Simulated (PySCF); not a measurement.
Calibrating a computed proton affinity (−ΔH)

Computed at ωB97X-D3(BJ)/def2-TZVP // PBE0-D3(BJ)/def2-SVP with PySCF (density fitting, grid level 2). ωB97X-D3(BJ) is ωB97X-V with D3(BJ) in place of VV10. Zero-point and thermal terms (298.15 K, 1 bar) come from unscaled PBE0-D3(BJ)/def2-SVP harmonic frequencies, with soft modes damped to free rotors in the entropy.

| molecule | computed / kJ/mol | measured / kJ/mol |
| --- | --- | --- |
| acetonitrile, `CC#N` (C2H3N) | 793 | 779 |
| `c1cn[nH]c1` (C3H4N2) | 908 | 894 |
| 2-methylallylamine, `C=C(C)CN` (C4H9N) | 925 | 918 |
| 2-propanimine, `CC(C)=N` (C3H7N) | 958 | 932 |
| N-isopropylmethylamine, `CNC(C)C` (C4H11N) | 961 | ? |
| 1-methylazetidine, `CN1CCC1` (C4H9N) | 969 | 882 |
| N,N-dimethylisopropylamine, `CC(C)N(C)C` (C5H13N) | 980 | 971 |

Task: Fit a straight line to the complete rows and predict the measured value of N-isopropylmethylamine, `CNC(C)C` (C4H11N).

Result: measured = 111.5 + 0.8507·computed (6 points, rms 26 kJ/mol, correlation 0.898). At 961 this gives 929 kJ/mol; the measured value is 952 kJ/mol, so the fit is off by 23. One far point carries much of this line.

Measured values: NIST Chemistry WebBook, evaluated or the median of agreeing entries.

2-propanimine, 1-methylazetidine: the gap is larger than usual, and may come from another state, site, conformer or species, from the functional or basis, or from an outlying measurement.

(N-isopropylmethylamine) Run with `OMP_NUM_THREADS=1 python redox_run.py task.json out` on 1 thread of Arm Neoverse V2, a shared host. Structures, frequencies and single points: 15 min of wall time.
